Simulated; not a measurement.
Input (BHLYP/def2-TZVPD):

Input:
```yaml
crystal:
  periodic: [false, false, false]
  atoms:
    - {symbol: C, position_ang: [0.00521638, -0.17027709, -0.33328643]}
    - {symbol: C, position_ang: [-0.01052946, 0.18692732, 0.99931659]}
    - {symbol: F, position_ang: [1.10857734, -0.14681244, -1.04645536]}
    - {symbol: F, position_ang: [-1.08739666, -0.18149448, -1.06310615]}
    - {symbol: N, position_ang: [-0.02267823, 0.40783727, 2.14141037]}
basis:
  gaussian:
    orbitals: def2-TZVPD
hamiltonian:
  xc: {name: BHLYP}
magnetization: {spin_polarized: true, initial_magnetization: 1}
output: {forces: true}
```

End of the output:

```
WARN dft: RAYON_NUM_THREADS=4 ignored (pool sized by the plan → 4); use --threads N
Functional definition: BHLYP
integrals: 0.09 GiB planned
1089 factors; their error is unknown
mean field: 1.13 GiB planned
mean field evaluation 1: about -8989.6577 eV, gradient 3.4e1 eV
mean field evaluation 2: about -8983.1839 eV, gradient 5.1e1 eV
mean field evaluation 4: about -8994.4354 eV, gradient 3.5e0 eV
mean field evaluation 8: about -8994.5100 eV, gradient 1.2e-1 eV
mean field evaluation 16: about -8994.5756 eV, gradient 3.2e-3 eV
mean field -8994.57564967 eV, -330.5445583832 hartree, gradient 5.8e-5 eV, S^2 0.786362; 0 other end points of the search recorded, 0 dependent functions left out
the calculation of the forces begins
reference -8994.57581739 eV, -330.5445645465 hartree; 19, 18 occupied and 172, 173 virtual orbitals, 1089 factors
Total energy: -8994.57581739 eV, -330.5445645465 hartree
Atom 0 at     0.005216    -0.170277    -0.333286 Å, force     0.005301    -0.019645    -0.658195 eV/Å
Atom 1 at    -0.010529     0.186927     0.999317 Å, force    -0.014675     0.282640     1.346655 eV/Å
Atom 2 at     1.108577    -0.146812    -1.046455 Å, force    -0.779850     0.016074     0.464659 eV/Å
Atom 3 at    -1.087397    -0.181494    -1.063106 Å, force     0.771820     0.040580     0.476424 eV/Å
Atom 4 at    -0.022678     0.407837     2.141410 Å, force     0.017404    -0.319649    -1.629543 eV/Å
Dipole moment:     0.004077    -0.087505    -0.355415 e Å
```
